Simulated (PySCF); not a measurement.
# CH3P (phosphethene): BCCD(T)/STO-3G

Aim: the energy change on altering one bond length of CH3P (phosphethene) at BCCD(T)/STO-3G, from 2 runs. Input form: a Python script.

The calculation is run with PySCF 2.14.0.

7 further runs of the same task are left out: 7 set aside as unsound or not needed.

**1. The molecule**

CH3P: 5 atoms, total charge 0, spin state singlet. As SMILES, `C=P`. The shape is that of a GFN2-xTB optimisation.

Bond lengths: C1–P2 1.663 Å, C1–H3 1.078 Å, C1–H4 1.077 Å, P2–H5 1.408 Å. Angles: C1–P2–H5 97.7°, P2–C1–H3 119.7°, P2–C1–H4 124.4°, H3–C1–H4 115.8°.

**2. A single-point energy at BCCD(T)/STO-3G**

Input file calc.py:

```python
# phosphethene
from pyscf import gto, cc
from pyscf.cc.bccd import bccd_kernel_

system = gto.M(
    atom=[
    ('C', (-0.215490, -0.492820, 0.091040)),
    ('P', (0.745240, 0.776720, 0.571430)),
    ('H', (-0.319450, -1.355480, 0.729180)),
    ('H', (-0.760850, -0.526780, -0.836820)),
    ('H', (0.550550, 1.598360, -0.554830)),
],
    charge=0,
    verbose=3,
    spin=0,
    max_memory=1860,
    basis='sto-3g',
)

myscf = system.RHF()
myscf.conv_tol = 1e-10
myscf.kernel()
if not myscf.converged:
    myscf = myscf.newton().run(myscf.mo_coeff, myscf.mo_occ)

mycc = cc.CCSD(myscf, frozen=6).run()
mycc = bccd_kernel_(mycc, diis=True)
e_t = mycc.ccsd_t()
e_final = mycc.e_tot + e_t
print('E = %.10f Eh' % e_final)
```

On the command line:

```sh
OMP_NUM_THREADS=1 python calc.py
```

Log:

```text
converged SCF energy = -375.985917589074
E(CCSD) = -376.1364074029103  E_corr = -0.1504898138363358
BCCD loop starts.

******** <class 'pyscf.cc.ccsd.CCSD'> ********
CC2 = 0
CCSD nocc = 6, nmo = 11
frozen orbitals 6
max_cycle = 50
direct = 0
conv_tol = 1e-07
conv_tol_normt = 1e-05
diis_space = 6
diis_start_cycle = 0
diis_start_energy_diff = 1e+09
Init E_corr(CCSD) = -0.1504577832275
cycle = 1  E_corr(CCSD) = -0.151092221040096  dE = -0.000634437813  norm(t1,t2) = 0.0131007
cycle = 2  E_corr(CCSD) = -0.150892575966263  dE = 0.000199645074  norm(t1,t2) = 0.00270819
cycle = 3  E_corr(CCSD) = -0.150861843775431  dE = 3.07321908e-05  norm(t1,t2) = 0.00108813
cycle = 4  E_corr(CCSD) = -0.150849569794975  dE = 1.22739805e-05  norm(t1,t2) = 0.000205133
cycle = 5  E_corr(CCSD) = -0.15084875773728  dE = 8.12057695e-07  norm(t1,t2) = 6.05601e-05
cycle = 6  E_corr(CCSD) = -0.150848356138767  dE = 4.01598512e-07  norm(t1,t2) = 1.15079e-05
cycle = 7  E_corr(CCSD) = -0.150848268259037  dE = 8.78797301e-08  norm(t1,t2) = 3.03512e-06
CCSD converged
E(CCSD) = -376.1363419761566  E_corr = -0.150848268259037
BCC iter:    0  E:    -376.136341976157  dE:    6.543e-05  |t1|:    1.763e-03

******** <class 'pyscf.cc.ccsd.CCSD'> ********
CC2 = 0
CCSD nocc = 6, nmo = 11
frozen orbitals 6
max_cycle = 50
direct = 0
conv_tol = 1e-07
conv_tol_normt = 1e-05
diis_space = 6
diis_start_cycle = 0
diis_start_energy_diff = 1e+09
Init E_corr(CCSD) = -0.150831330904634
cycle = 1  E_corr(CCSD) = -0.150808702855951  dE = 2.26280487e-05  norm(t1,t2) = 0.0023161
cycle = 2  E_corr(CCSD) = -0.150815886032097  dE = -7.18317615e-06  norm(t1,t2) = 0.000216709
cycle = 3  E_corr(CCSD) = -0.150817094391686  dE = -1.20835959e-06  norm(t1,t2) = 6.07027e-05
cycle = 4  E_corr(CCSD) = -0.150817859368391  dE = -7.64976705e-07  norm(t1,t2) = 2.06957e-05
cycle = 5  E_corr(CCSD) = -0.150818036929736  dE = -1.77561346e-07  norm(t1,t2) = 3.25312e-06
cycle = 6  E_corr(CCSD) = -0.150818083133866  dE = -4.62041297e-08  norm(t1,t2) = 8.19442e-07
CCSD converged
E(CCSD) = -376.1363452834963  E_corr = -0.1508180831338661
BCC iter:    1  E:    -376.136345283496  dE:   -3.307e-06  |t1|:    5.107e-04

******** <class 'pyscf.cc.ccsd.CCSD'> ********
CC2 = 0
CCSD nocc = 6, nmo = 11
frozen orbitals 6
max_cycle = 50
direct = 0
conv_tol = 1e-07
conv_tol_normt = 1e-05
diis_space = 6
diis_start_cycle = 0
diis_start_energy_diff = 1e+09
Init E_corr(CCSD) = -0.150819474168323
cycle = 1  E_corr(CCSD) = -0.150824154512723  dE = -4.6803444e-06  norm(t1,t2) = 0.000532686
cycle = 2  E_corr(CCSD) = -0.150822897194444  dE = 1.25731828e-06  norm(t1,t2) = 4.78752e-05
cycle = 3  E_corr(CCSD) = -0.150822703401685  dE = 1.93792759e-07  norm(t1,t2) = 1.31156e-05
cycle = 4  E_corr(CCSD) = -0.150822571053319  dE = 1.32348365e-07  norm(t1,t2) = 4.53398e-06
cycle = 5  E_corr(CCSD) = -0.150822543977679  dE = 2.70756401e-08  norm(t1,t2) = 5.89833e-07
CCSD converged
E(CCSD) = -376.1363446892095  E_corr = -0.1508225439776791
BCC iter:    2  E:    -376.136344689210  dE:    5.943e-07  |t1|:    8.872e-06
CCSD(T) correction = -0.000880718165192243
E = -376.1372254074 Eh
```

Wall time 1.2 s (1 thread of Intel Xeon Platinum 8259CL at 2.50GHz (Skylake/Cascade Lake), shared host); peak memory 0.12 GiB.

**3. The distorted shape at the same level**

Input file job.py:

```python
from pyscf import gto, scf, cc
from pyscf.cc.bccd import bccd_kernel_

system = gto.Mole()
system.atom = '''
C     -0.770345    -1.411144    -0.009532
P      1.408299     1.467788     1.079846
H     -0.966801    -3.041335     1.196378
H     -1.800926    -1.475319    -1.762933
H      1.040389     3.020463    -1.048477
'''
system.verbose = 4
system.spin = 0
system.basis = 'sto-3g'
system.unit = 'bohr'
system.max_memory = 1860
system.build()

mf = scf.RHF(system)
mf.conv_tol = 1e-10
mf.kernel()
if not mf.converged:
    mf = mf.newton().run(mf.mo_coeff, mf.mo_occ)

mycc = cc.CCSD(mf, frozen=6).run()
mycc = bccd_kernel_(mycc, diis=True)
e_t = mycc.ccsd_t()
etot = mycc.e_tot + e_t
print('Final energy', etot)
```

On the command line:

```sh
OMP_NUM_THREADS=1 python job.py
```

Log:

```text
PySCF version 2.14.0

[INPUT] num. atoms = 5
[INPUT] num. electrons = 24
[INPUT] charge = 0
[INPUT] spin (= nelec alpha-beta = 2S) = 0
[INPUT] symmetry False subgroup None
[INPUT] Mole.unit = bohr
[INPUT] Symbol           X                Y                Z      unit          X                Y                Z       unit  Magmom
[INPUT]  1 C     -0.407649018546  -0.746745246126  -0.005044117174 AA   -0.770345000000  -1.411144000000  -0.009532000000 Bohr   0.0
[INPUT]  2 P      0.745239736961   0.776719960062   0.571429894503 AA    1.408299000000   1.467788000000   1.079846000000 Bohr   0.0
[INPUT]  3 H     -0.511609056695  -1.609405172773   0.633095973246 AA   -0.966801000000  -3.041335000000   1.196378000000 Bohr   0.0
[INPUT]  4 H     -0.953008997753  -0.780705193637  -0.932903967979 AA   -1.800926000000  -1.475319000000  -1.762933000000 Bohr   0.0
[INPUT]  5 H      0.550550149292   1.598360186027  -0.554830134574 AA    1.040389000000   3.020463000000  -1.048477000000 Bohr   0.0

nuclear repulsion = 43.0739220987158
number of shells = 11
number of NR pGTOs = 51
number of NR cGTOs = 17
basis = sto-3g
ecp = {}

******** <class 'pyscf.scf.hf.RHF'> ********
method = RHF
initial guess = minao
damping factor = 0
level_shift factor = 0
DIIS = <class 'pyscf.scf.diis.CDIIS'>
diis_start_cycle = 1
diis_space = 8
diis_damp = 0
SCF conv_tol = 1e-10
SCF conv_tol_grad = None
SCF max_cycles = 50
direct_scf = True
direct_scf_tol = 1e-13
Set gradient conv threshold to 1e-05
Initial guess from minao.
init E= -375.392755649324
  HOMO = -0.134070797206245  LUMO = 0.0344043222300748  gap/eV = 4.58444
cycle= 1 E= -375.865674090155  delta_E= -0.473  |g|= 0.252  |ddm|= 2.65
  HOMO = -0.181226662687391  LUMO = 0.174762713239976  gap/eV = 9.68696
cycle= 2 E= -375.869092258468  delta_E= -0.00342  |g|= 0.264  |ddm|= 0.721
  HOMO = -0.173922183814281  LUMO = 0.189047958227201  gap/eV = 9.87692
cycle= 3 E= -375.894387906468  delta_E= -0.0253  |g|= 0.0203  |ddm|= 0.386
  HOMO = -0.186787801249776  LUMO = 0.18138076703875  gap/eV = 10.01838
cycle= 4 E= -375.894620234677  delta_E= -0.000232  |g|= 0.00338  |ddm|= 0.0442
  HOMO = -0.185193136533881  LUMO = 0.182464308601278  gap/eV = 10.00447
cycle= 5 E= -375.894628179671  delta_E= -7.94e-06  |g|= 0.000742  |ddm|= 0.0102
  HOMO = -0.185147945078646  LUMO = 0.182493912327351  gap/eV = 10.00404
cycle= 6 E= -375.894628521814  delta_E= -3.42e-07  |g|= 0.000258  |ddm|= 0.00162
  HOMO = -0.185159427146306  LUMO = 0.182496094419795  gap/eV = 10.00442
cycle= 7 E= -375.894628600103  delta_E= -7.83e-08  |g|= 0.000143  |ddm|= 0.000909
  HOMO = -0.18513935374744  LUMO = 0.182506598709133  gap/eV = 10.00416
cycle= 8 E= -375.894628640375  delta_E= -4.03e-08  |g|= 2.69e-05  |ddm|= 0.00116
  HOMO = -0.185139650268168  LUMO = 0.182511061970921  gap/eV = 10.00429
cycle= 9 E= -375.894628641323  delta_E= -9.48e-10  |g|= 1.24e-06  |ddm|= 0.000187
  HOMO = -0.185138908326293  LUMO = 0.182510617192658  gap/eV = 10.00425
cycle= 10 E= -375.894628641325  delta_E= -2.05e-12  |g|= 1.97e-07  |ddm|= 7.97e-06
  HOMO = -0.185139018856125  LUMO = 0.182510638271562  gap/eV = 10.00426
Extra cycle  E= -375.894628641325  delta_E= -1.14e-13  |g|= 6.93e-08  |ddm|= 4.51e-07
converged SCF energy = -375.894628641325

******** <class 'pyscf.cc.ccsd.CCSD'> ********
CC2 = 0
CCSD nocc = 6, nmo = 11
frozen orbitals 6
max_cycle = 50
direct = 0
conv_tol = 1e-07
conv_tol_normt = 1e-05
diis_space = 6
diis_start_cycle = 0
diis_start_energy_diff = 1e+09
Init t2, MP2 energy = -376.054960567879  E_corr(MP2) -0.160331926553376
Init E_corr(CCSD) = -0.160331926553379
cycle = 1  E_corr(CCSD) = -0.170623156757629  dE = -0.0102912302  norm(t1,t2) = 0.0849233
cycle = 2  E_corr(CCSD) = -0.182870960281507  dE = -0.0122478035  norm(t1,t2) = 0.0547728
cycle = 3  E_corr(CCSD) = -0.193672062326987  dE = -0.010801102  norm(t1,t2) = 0.0329184
cycle = 4  E_corr(CCSD) = -0.196342054961741  dE = -0.00266999263  norm(t1,t2) = 0.0111709
cycle = 5  E_corr(CCSD) = -0.196589444755809  dE = -0.000247389794  norm(t1,t2) = 0.00391576
cycle = 6  E_corr(CCSD) = -0.196512036929579  dE = 7.74078262e-05  norm(t1,t2) = 0.000572463
cycle = 7  E_corr(CCSD) = -0.196556268043405  dE = -4.42311138e-05  norm(t1,t2) = 0.000203059
cycle = 8  E_corr(CCSD) = -0.196542292890722  dE = 1.39751527e-05  norm(t1,t2) = 4.58627e-05
cycle = 9  E_corr(CCSD) = -0.196543007002287  dE = -7.14111565e-07  norm(t1,t2) = 1.21761e-05
cycle = 10  E_corr(CCSD) = -0.196543150564397  dE = -1.43562109e-07  norm(t1,t2) = 5.18004e-06
cycle = 11  E_corr(CCSD) = -0.19654321213384  dE = -6.15694436e-08  norm(t1,t2) = 1.15655e-06
CCSD converged
E(CCSD) = -376.0911718534591  E_corr = -0.1965432121338402
BCCD loop starts.

******** <class 'pyscf.cc.ccsd.CCSD'> ********
CC2 = 0
CCSD nocc = 6, nmo = 11
frozen orbitals 6
max_cycle = 50
direct = 0
conv_tol = 1e-07
conv_tol_normt = 1e-05
diis_space = 6
diis_start_cycle = 0
diis_start_energy_diff = 1e+09
Init E_corr(CCSD) = -0.195511768596006
cycle = 1  E_corr(CCSD) = -0.198658238919566  dE = -0.00314647032  norm(t1,t2) = 0.0992944
cycle = 2  E_corr(CCSD) = -0.199050642276444  dE = -0.000392403357  norm(t1,t2) = 0.0247591
cycle = 3  E_corr(CCSD) = -0.199189505851793  dE = -0.000138863575  norm(t1,t2) = 0.00991183
cycle = 4  E_corr(CCSD) = -0.1991947784861  dE = -5.27263431e-06  norm(t1,t2) = 0.00352319
cycle = 5  E_corr(CCSD) = -0.199223422819735  dE = -2.86443336e-05  norm(t1,t2) = 0.000436647
cycle = 6  E_corr(CCSD) = -0.199215921220811  dE = 7.50159892e-06  norm(t1,t2) = 8.24419e-05
cycle = 7  E_corr(CCSD) = -0.19922044215903  dE = -4.52093822e-06  norm(t1,t2) = 3.52791e-05
cycle = 8  E_corr(CCSD) = -0.199221603127688  dE = -1.16096866e-06  norm(t1,t2) = 9.83672e-06
cycle = 9  E_corr(CCSD) = -0.199222431902952  dE = -8.28775264e-07  norm(t1,t2) = 4.16218e-06
cycle = 10  E_corr(CCSD) = -0.199222822611376  dE = -3.90708424e-07  norm(t1,t2) = 1.39811e-06
cycle = 11  E_corr(CCSD) = -0.199222912531615  dE = -8.99202394e-08  norm(t1,t2) = 4.4725e-07
CCSD converged
E(CCSD) = -376.0912969123749  E_corr = -0.1992229125316154
BCC iter:    0  E:    -376.091296912375  dE:   -1.251e-04  |t1|:    3.064e-02

******** <class 'pyscf.cc.ccsd.CCSD'> ********
CC2 = 0
CCSD nocc = 6, nmo = 11
frozen orbitals 6
max_cycle = 50
direct = 0
conv_tol = 1e-07
conv_tol_normt = 1e-05
diis_space = 6
diis_start_cycle = 0
diis_start_energy_diff = 1e+09
Init E_corr(CCSD) = -0.198215520033436
cycle = 1  E_corr(CCSD) = -0.197850532206189  dE = 0.000364987827  norm(t1,t2) = 0.040855
cycle = 2  E_corr(CCSD) = -0.198300817443184  dE = -0.000450285237  norm(t1,t2) = 0.0103614
cycle = 3  E_corr(CCSD) = -0.19820094562996  dE = 9.98718132e-05  norm(t1,t2) = 0.00342166
cycle = 4  E_corr(CCSD) = -0.198227484446591  dE = -2.65388166e-05  norm(t1,t2) = 0.000549363
cycle = 5  E_corr(CCSD) = -0.198235110551625  dE = -7.62610503e-06  norm(t1,t2) = 9.11647e-05
cycle = 6  E_corr(CCSD) = -0.198242436153243  dE = -7.32560162e-06  norm(t1,t2) = 3.92048e-05
cycle = 7  E_corr(CCSD) = -0.1982478972429  dE = -5.46108966e-06  norm(t1,t2) = 1.88084e-05
cycle = 8  E_corr(CCSD) = -0.1982482286629  dE = -3.31419999e-07  norm(t1,t2) = 2.997e-06
cycle = 9  E_corr(CCSD) = -0.198248637640926  dE = -4.08978026e-07  norm(t1,t2) = 1.26997e-06
cycle = 10  E_corr(CCSD) = -0.198248564073725  dE = 7.35672013e-08  norm(t1,t2) = 3.5473e-07
CCSD converged
E(CCSD) = -376.0912653928293  E_corr = -0.1982485640737246
BCC iter:    1  E:    -376.091265392829  dE:    3.152e-05  |t1|:    4.502e-03

******** <class 'pyscf.cc.ccsd.CCSD'> ********
CC2 = 0
CCSD nocc = 6, nmo = 11
frozen orbitals 6
max_cycle = 50
direct = 0
conv_tol = 1e-07
conv_tol_normt = 1e-05
diis_space = 6
diis_start_cycle = 0
diis_start_energy_diff = 1e+09
Init E_corr(CCSD) = -0.198218301507712
cycle = 1  E_corr(CCSD) = -0.198271950158915  dE = -5.36486512e-05  norm(t1,t2) = 0.00564298
cycle = 2  E_corr(CCSD) = -0.198231181110652  dE = 4.07690483e-05  norm(t1,t2) = 0.0015154
cycle = 3  E_corr(CCSD) = -0.198245765539176  dE = -1.45844285e-05  norm(t1,t2) = 0.000453907
cycle = 4  E_corr(CCSD) = -0.198244474758622  dE = 1.29078055e-06  norm(t1,t2) = 2.22284e-05
cycle = 5  E_corr(CCSD) = -0.19824466976331  dE = -1.95004688e-07  norm(t1,t2) = 5.88809e-06
cycle = 6  E_corr(CCSD) = -0.198244151743099  dE = 5.18020211e-07  norm(t1,t2) = 3.00759e-06
cycle = 7  E_corr(CCSD) = -0.198243909779123  dE = 2.41963976e-07  norm(t1,t2) = 9.54614e-07
cycle = 8  E_corr(CCSD) = -0.198243876027898  dE = 3.37512245e-08  norm(t1,t2) = 2.25959e-07
CCSD converged
E(CCSD) = -376.091266134981  E_corr = -0.1982438760278982
BCC iter:    2  E:    -376.091266134981  dE:   -7.422e-07  |t1|:    6.088e-05

******** <class 'pyscf.cc.ccsd.CCSD'> ********
CC2 = 0
CCSD nocc = 6, nmo = 11
frozen orbitals 6
max_cycle = 50
direct = 0
conv_tol = 1e-07
conv_tol_normt = 1e-05
diis_space = 6
diis_start_cycle = 0
diis_start_energy_diff = 1e+09
Init E_corr(CCSD) = -0.198244089445968
cycle = 1  E_corr(CCSD) = -0.198244375126195  dE = -2.85680227e-07  norm(t1,t2) = 6.00315e-05
cycle = 2  E_corr(CCSD) = -0.198244687455705  dE = -3.1232951e-07  norm(t1,t2) = 1.76323e-05
cycle = 3  E_corr(CCSD) = -0.198244501945889  dE = 1.85509815e-07  norm(t1,t2) = 4.27345e-06
cycle = 4  E_corr(CCSD) = -0.198244479987081  dE = 2.19588085e-08  norm(t1,t2) = 1.34354e-06
CCSD converged
E(CCSD) = -376.0912662988602  E_corr = -0.1982444799870805
BCC iter:    3  E:    -376.091266298860  dE:   -1.639e-07  |t1|:    1.590e-06
CCSD(T) correction = -0.00120263873955732
Final energy -376.0924689375998
```

It took 1.5 s on 1 thread of Intel Xeon Platinum 8259CL at 2.50GHz (Skylake/Cascade Lake), shared host; peak memory 0.1 GiB.

**4. What came out**

Level: BCCD(T)/STO-3G, 6 core orbitals frozen.

| quantity | value |
| --- | --- |
| first shape: total energy | -376.13723 Eh |
| first shape: correlation energy (6 core orbitals frozen) | -151.3 mEh |
| first shape: (T) correction | -0.88 mEh |
| distorted shape: total energy | -376.09247 Eh |
| distorted shape: correlation energy (6 core orbitals frozen) | -197.8 mEh |
| distorted shape: (T) correction | -1.20 mEh |
| energy change with the C1–P2 bond stretched from 1.663 to 1.996 Å | 1.218 eV |

**Reading.** With the C1–P2 bond stretched from 1.663 to 1.996 Å the energy rises by 1.22 eV (28 kcal/mol). The first shape isn't relaxed at this level, so the change isn't measured from a minimum. The minimal basis adds a large error of its own. The triples (first shape) make up 0.6 % of the correlation energy. The triples (distorted shape) make up 0.6 % of the correlation energy.
